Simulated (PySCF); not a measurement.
vinyl isopropyl ether (SMILES C(=C)OC(C)C)

Geometry:
```tsv
atom	x (Å)	y (Å)	z (Å)
C1	2.461	-0.358	0.282
C2	1.609	0.317	1.064
O3	0.312	0.592	0.869
C4	-0.334	0.123	-0.309
C5	-1.536	1.018	-0.521
C6	-0.709	-1.342	-0.164
H7	2.182	-0.816	-0.668
H8	3.497	-0.460	0.607
H9	1.942	0.747	2.015
H10	0.362	0.247	-1.160
H11	-2.225	0.939	0.334
H12	-1.225	2.068	-0.615
H13	-2.078	0.729	-1.433
H14	-1.190	-1.709	-1.082
H15	0.174	-1.965	0.036
H16	-1.415	-1.468	0.672
```

Level of theory: PySCF 2.14.0, quadratic response CAM-B3LYP/def2-TZVPD first hyperpolarisability, Taylor convention, gas phase. Geometry: PBE0-D3(BJ)/def2-SVP.

Problem. Give the tensor of the static β(0;0,0) in the axes of these coordinates.

Solution. In au, Taylor convention; rows are the first index (the induced dipole):
|  | xx | yy | zz | xy | xz | yz |
| --- | --- | --- | --- | --- | --- | --- |
| x | -99.6 | -16.9 | +14.7 | +15.9 | +6.0 | +23.8 |
| y | +15.9 | +20.4 | +1.2 | -16.9 | +23.8 | +0.9 |
| z | +6.0 | +0.9 | +34.0 | +23.8 | +14.7 | +1.2 |

Norm of βᵢ = ⅓ Σⱼ (βᵢⱼⱼ + βⱼᵢⱼ + βⱼⱼᵢ): 115.9 au, hyper-Rayleigh value 51.6 au.

Time and hardware: the PySCF run behind this (16 atoms in its input) took 67 s on one thread of Arm Neoverse V2, with a peak memory of 1.2 GiB. The host was shared with other jobs.
